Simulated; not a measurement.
A nudged elastic band was laid between two geometries of CH6AlCl (9 atoms, charge 0, multiplicity 1).

Theory: RKS PBE0-D4/def2-SVP.

```json
{
 "movable images": "7",
 "climbing image": "yes",
 "spring": "5.0 eV/Å²",
 "optimiser": "quadratic models (default)",
 "start path": "through a guess of the saddle point",
 "force threshold": "0.05 eV/Å",
 "iteration limit": "60",
 "end points": "relaxed"
}
```

Image 0:

```xyz
9
Properties=species:S:1:pos:R:3
Al -0.009 -0.011 0.255
C 0.023 0.284 2.204
H -0.926 0.011 2.697
H 0.844 -0.254 2.709
H 0.185 1.355 2.420
H 1.370 -0.105 -0.541
H -1.357 0.245 -0.558
Cl -0.363 -2.658 0.587
H -0.268 -2.556 1.871
```

Image 8:

```xyz
9
Properties=species:S:1:pos:R:3
Al -0.078 -0.617 -0.188
C -0.022 -0.100 2.528
H -0.928 0.117 3.107
H 0.857 -0.167 3.182
H 0.143 0.722 1.814
H 1.395 -0.076 -0.377
H -1.392 0.250 -0.334
Cl -0.323 -2.728 -0.141
H -0.155 -1.089 2.053
```

(1) Which bonds break or form, and what moves?

(2) Give the energies along the band, and the barrier.

(3) What is the geometry of the highest image?

(4) What are the harmonic wavenumbers there?

Results:

(1) Bonds broken: Al1–C2, Cl8–H9. Bonds formed: Al1–Cl8, C2–H9. CH6AlCl becomes AlClH2 + CH4.

(2) The forces met the threshold. The highest image is number 3 of 0 to 8, 16.2 kJ/mol above the first end and 173.8 kJ/mol above the last; the last end lies 157.6 kJ/mol below the first. A vibrational analysis at the climbing image gives one clearly imaginary mode, 470i cm⁻¹: a first-order saddle point. The orbitals stay closed-shell, which can raise the energy where a bond breaks towards radicals; this wasn't checked here.

| image | path coordinate (Å) | energy (kJ/mol) | Al1–C2 (Å) | Cl8–H9 (Å) | Al1–Cl8 (Å) |
| --- | --- | --- | --- | --- | --- |
| 0 | 0.00 | 0.0 | 1.97 | 1.29 | 2.69 |
| 1 | 0.42 | 2.4 | 1.98 | 1.29 | 2.67 |
| 2 | 0.84 | 9.3 | 1.99 | 1.31 | 2.64 |
| 3 | 1.26 | 16.2 | 2.04 | 1.40 | 2.50 |
| 4 | 1.61 | -13.8 | 2.13 | 1.67 | 2.36 |
| 5 | 1.97 | -95.2 | 2.31 | 1.97 | 2.24 |
| 6 | 2.32 | -140.1 | 2.52 | 2.24 | 2.16 |
| 7 | 2.67 | -155.0 | 2.67 | 2.51 | 2.13 |
| 8 | 3.03 | -157.6 | 2.76 | 2.74 | 2.13 |

(3) 
```xyz
9
Properties=species:S:1:pos:R:3
Al -0.048 -0.195 0.203
C -0.027 0.002 2.230
H -1.003 -0.023 2.740
H 0.726 -0.478 2.878
H 0.282 1.067 2.210
H 1.374 -0.054 -0.482
H -1.421 0.222 -0.467
Cl -0.257 -2.640 0.706
H -0.128 -1.588 1.626
```

(4) 470i, 9, 245, 342, 378, 417, 544, 561, 698, 747, 820, 852, 1235, 1413, 1425, 1817, 1948, 1957, 3018, 3104, 3160 cm⁻¹.

The run took 3.3 min on 1 thread of Arm Neoverse V1, on a shared host, peak memory 0.15 GiB.
